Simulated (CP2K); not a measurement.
**HF (SMILES F) at GFN2-xTB**

Aim: the energy change on altering one bond length of HF at GFN2-xTB, from 2 runs. 

The results are computed with CP2K 2026.2.

9 further runs of the same task are left out: 8 that didn't finish, 1 set aside as unsound or not needed.

### 1 The structure to begin with

HF has 2 atoms, charge 0, and is taken as a singlet. As SMILES, `F`. Geometry: relaxed at PBE0-D4/def2-TZVP.

Bond lengths: F1–H2 0.920 Å.

### 2 A single-point energy at GFN2-xTB

File gas.inp:

```
&GLOBAL
    PROJECT gas
    RUN_TYPE ENERGY
    PRINT_LEVEL MEDIUM
&END GLOBAL

&FORCE_EVAL
    METHOD QS
    &DFT
        ! Quickstep
        &QS
            METHOD XTB
            EPS_DEFAULT 1.0E-10
            &XTB
                GFN_TYPE TBLITE
                &TBLITE
                    METHOD GFN2
                &END TBLITE
                CHECK_ATOMIC_CHARGES F
            &END XTB
        &END QS
        ! no periodic images
        &POISSON
            PERIODIC NONE
            POISSON_SOLVER ANALYTIC
        &END POISSON
        ! SCF settings
        &SCF
            SCF_GUESS ATOMIC
            EPS_SCF 1.0E-07
            MAX_SCF 150
            ADDED_MOS 2
            &DIAGONALIZATION
                ALGORITHM STANDARD
            &END DIAGONALIZATION
            &MIXING
                METHOD DIRECT_P_MIXING
                ALPHA 0.4
            &END MIXING
            &SMEAR ON
                METHOD FERMI_DIRAC
                ELECTRONIC_TEMPERATURE [K] 300
            &END SMEAR
        &END SCF
        ! extra output
        &PRINT
            &MOMENTS
                PERIODIC F
                REFERENCE COM
                MAX_MOMENT 1
            &END MOMENTS
            &MO ON
                ENERGIES T
                OCCUPATION_NUMBERS T
                NDIGITS 6
                &EACH
                    QS_SCF 0
                &END EACH
                ADD_LAST NUMERIC
            &END MO
            &HIRSHFELD OFF
            &END HIRSHFELD
        &END PRINT
    &END DFT
    &SUBSYS
        &CELL
            ABC 12.8 12.3 12.4
            PERIODIC NONE
        &END CELL
        &COORD
            F     -0.390000     0.144600    -0.196400
            H      0.390000    -0.144600     0.196400
        &END COORD
        &TOPOLOGY
            &CENTER_COORDINATES
            &END CENTER_COORDINATES
        &END TOPOLOGY
    &END SUBSYS
&END FORCE_EVAL
```

Launch:

```console
$ OMP_NUM_THREADS=1 cp2k.psmp -i gas.inp > gas.out 2>&1
```

Log:

```text
CP2K| version string:                                       CP2K version 2026.2
[...]
 GLOBAL| Method name                                                        CP2K
[...]
 GLOBAL| Run type                                                         ENERGY
[...]
                             - Atoms:                                          2
[...]
                             - Spherical basis functions:                      5
[...]
 Number of electrons:                                                          8
[...]
  *** SCF run converged in     8 steps ***
[...]
  Fermi energy:                                                 0.10581552746932
[...]
 TB_DIPOLE| Moment [Debye]          1.46197675      -0.54205599       0.73623650
 TB_DIPOLE| Derivative [a.u.]       0.00000000       0.00000000       0.00000000
[...]
 ENERGY| Total FORCE_EVAL ( QS ) energy [hartree]             -5.222726185290018
[...]
```

It took 0.2 s on 1 thread of Arm Neoverse V2, shared host.

### 3 The distorted shape

File gas.inp:

```
&GLOBAL
    PROJECT_NAME gas
    RUN_TYPE ENERGY
    PRINT_LEVEL MEDIUM
&END

&FORCE_EVAL
    METHOD QUICKSTEP
    &DFT
        &QS
            METHOD XTB
            EPS_DEFAULT 1.0E-10
            &XTB
                GFN_TYPE TBLITE
                &TBLITE
                    METHOD GFN2
                &END
                CHECK_ATOMIC_CHARGES F
            &END
        &END
        &POISSON
            PERIODIC NONE
            POISSON_SOLVER ANALYTIC
        &END
        &SCF
            SCF_GUESS ATOMIC
            EPS_SCF 1.0E-07
            MAX_SCF 150
            ADDED_MOS 2
            &DIAGONALIZATION
                ALGORITHM STANDARD
            &END
            &MIXING
                METHOD DIRECT_P_MIXING
                ALPHA 0.4
            &END
            &SMEAR ON
                METHOD FERMI_DIRAC
                ELECTRONIC_TEMPERATURE [K] 300
            &END
        &END
        &PRINT
            &MOMENTS
                PERIODIC F
                REFERENCE COM
                MAX_MOMENT 1
            &END
            &MO ON
                ENERGIES T
                OCCUPATION_NUMBERS T
                NDIGITS 6
                &EACH
                    QS_SCF 0
                &END
                ADD_LAST NUMERIC
            &END
            &HIRSHFELD OFF
            &END
        &END
    &END
    &SUBSYS
        &CELL
            ABC 12.9 12.3 12.5
            PERIODIC NONE
        &END
        &COORD
            F     -0.507038     0.187994    -0.255339
            H      0.390000    -0.144600     0.196400
        &END
        &TOPOLOGY
            &CENTER_COORDINATES
            &END
        &END
    &END
&END
```

Launch:

```console
$ OMP_NUM_THREADS=1 cp2k.psmp -i gas.inp -o gas.out
```

Log:

```text
CP2K| version string:                                       CP2K version 2026.2
[...]
 GLOBAL| Method name                                                        CP2K
[...]
 GLOBAL| Run type                                                         ENERGY
[...]
                             - Atoms:                                          2
[...]
                             - Spherical basis functions:                      5
[...]
 Number of electrons:                                                          8
[...]
  *** SCF run converged in     8 steps ***
[...]
  Fermi energy:                                                -0.11348549293745
[...]
 TB_DIPOLE| Moment [Debye]          1.63321243      -0.60554476       0.82246878
 TB_DIPOLE| Derivative [a.u.]       0.00000000       0.00000000       0.00000000
[...]
 ENERGY| Total FORCE_EVAL ( QS ) energy [hartree]             -5.212916309175379
[...]
```

Wall time 0.22 s (1 thread of Arm Neoverse V2, shared host).

### 4 What came out

Level: GFN2-xTB.

```
                                                         quantity        value
                                        first shape: total energy  -5.22273 Eh
           first shape: dipole moment (from atomic charges alone)       1.72 D
                                         first shape: HOMO energy    -13.44 eV
                                         first shape: LUMO energy      3.79 eV
                                       first shape: HOMO–LUMO gap     17.23 eV
                                    distorted shape: total energy  -5.21292 Eh
       distorted shape: dipole moment (from atomic charges alone)       1.93 D
                                     distorted shape: HOMO energy    -13.13 eV
                                     distorted shape: LUMO energy     -2.17 eV
                                   distorted shape: HOMO–LUMO gap     10.95 eV
energy change with the F1–H2 bond stretched from 0.920 to 1.058 Å     0.267 eV
```

**Reading.** With the F1–H2 bond stretched from 0.920 to 1.058 Å the energy rises by 0.27 eV (6.2 kcal/mol). The first shape isn't relaxed at this level, so the change isn't measured from a minimum. The dipole (first shape) comes from point charges on the atoms alone, without atomic dipoles, so it is partial. The dipole (distorted shape) comes from point charges on the atoms alone, without atomic dipoles, so it is partial.
